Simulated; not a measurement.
What a trial cell of NaIr3 relaxes into

Level of theory: DFT PBE, scalar-relativistic, plane waves, PAW. Cutoff 420 eV, Γ-centred k mesh, Gaussian smearing, no spin polarisation in the final step.

The start puts NaIr3 on the sites of a reported Cu3Pd cell (P4/mmm, No. 123), with Na in place of Pd, Ir in place of Cu, at a guessed volume.

```xyz
4
Lattice="3.8904 0.0000 0.0000 0.0000 3.8904 0.0000 0.0000 0.0000 3.8504" Properties=species:S:1:pos:R:3 pbc="T T T"
Na    0.0000    0.0000    0.0000
Ir    0.0000    1.9452    1.9252
Ir    1.9452    0.0000    1.9252
Ir    1.9452    1.9452    0.0000
```

Cell and atoms relax at zero pressure; the relaxation can't lower the symmetry of the start. After a coarse first stage the cell is made exact in the group found at 0.06 Å.

The zero of energy is the elements' standard structures at the same level; no fitted shifts are applied.

**Question.** Which crystal results?

**Answer.** It ends in Pm-3m (No. 221). The result has the Cu3Au (L1_2) structure. Conventional cell: a = 3.915 Å. Na is coordinated by 12 Ir at 2.77 Å; around Ir lie 4 Na at 2.77 Å and 8 Ir at 2.77 Å.

```xyz
4
Lattice="3.9150 0.0000 0.0000 0.0000 3.9150 0.0000 0.0000 0.0000 3.9150" Properties=species:S:1:pos:R:3 pbc="T T T"
Na    0.0000    0.0000    0.0000
Ir    0.0000    1.9575    1.9575
Ir    1.9575    0.0000    1.9575
Ir    1.9575    1.9575    0.0000
```

**Question.** What are its volume, energy, density and gap?

**Answer.** The volume per atom is 15.00 Å³, the density is 16.59 g/cm³ and the energy over the elements is 0.54 eV/atom. The gap on the 12×12×12 mesh is 0 eV (a metal).

The final run used a 12×12×12 mesh on its 4-atom cell and 0.10 eV smearing. For metals, differences of a few meV/atom aren't resolved. Spin–orbit coupling is left out. Symmetry constrained the relaxation, so the result can be a saddle point.

Cost: 3 runs of about 0.82 core-minutes in all, on Arm Neoverse V2 (shared hosts).